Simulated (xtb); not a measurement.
# CH5AlO (AlH2(OMe)): an attempt with xtb

Aim: a geometry optimisation of CH5AlO (AlH2(OMe)).

Program for the calculation: xtb 6.7.1.

3 further runs of the same task are left out: 3 set aside as unsound or not needed.

## (1) The molecule

The species is CH5AlO (8 atoms), meant as a singlet with charge 0. SMILES: `[H][Al]([H])[O]C`. All atoms were displaced at random from a relaxed shape. The run starts from this shape.

Bond lengths: Al1–O4 1.720 Å, O4–C5 1.278 Å, Al1–H2 1.555 Å, Al1–H3 1.746 Å, C5–H7 0.948 Å, C5–H8 1.192 Å. Angles: Al1–O4–C5 169.2°, H2–Al1–O4 118.6°, H3–Al1–O4 116.6°, O4–C5–H7 125.2°, O4–C5–H8 104.8°, H2–Al1–H3 122.0°, H7–C5–H8 95.9°. A long bond or contact: C5–H6 1.355 Å.

## (2) The input as written

input.inp reads:

```
$scc
   maxiterations=80
$end
```

geom.xyz reads:

```xyz
8
start
Al     0.78386500     1.33801200     0.66765100
H      2.23026600     1.29846900     1.23854700
H     -0.36913400     2.55568600     1.15343000
Zz     0.14220900    -0.08831000    -0.04874000
C     -0.54765700    -1.04758000    -0.53579200
H     -1.46944600    -0.68092600    -1.45807100
H     -0.79604600    -1.83428400    -0.06838700
H      0.18301000    -1.58793900    -1.30730300
```

The run is started by

```sh
$ xtb geom.xyz --norestart -v --opt lax --gfn 2 --cycles 30 -I input.inp --cosmo dioxane | tee xtb.out
```

The log of the run:

```text
* xtb version 6.7.1
########################################################################
[ERROR] Program stopped due to fatal error
-2- reading geometry input 'geom.xyz' failed
-1- Error: Cannot map symbol to atomic number
 --> geom.xyz:6:1-2
  |
6 | Zz     0.14220900    -0.08831000    -0.04874000
  | ^^ unknown element
  |
########################################################################
```

Standard error:

```text
ERROR STOP
Error termination. Backtrace:
abnormal termination of xtb
```

It took 0.033 s on 1 thread of AMD EPYC 9R45 (Zen 5), shared host.

## (3) Reading the log

The input was rejected.

The telling line is `| ^^ unknown element`. The fault: the input names an element that the program doesn't know.
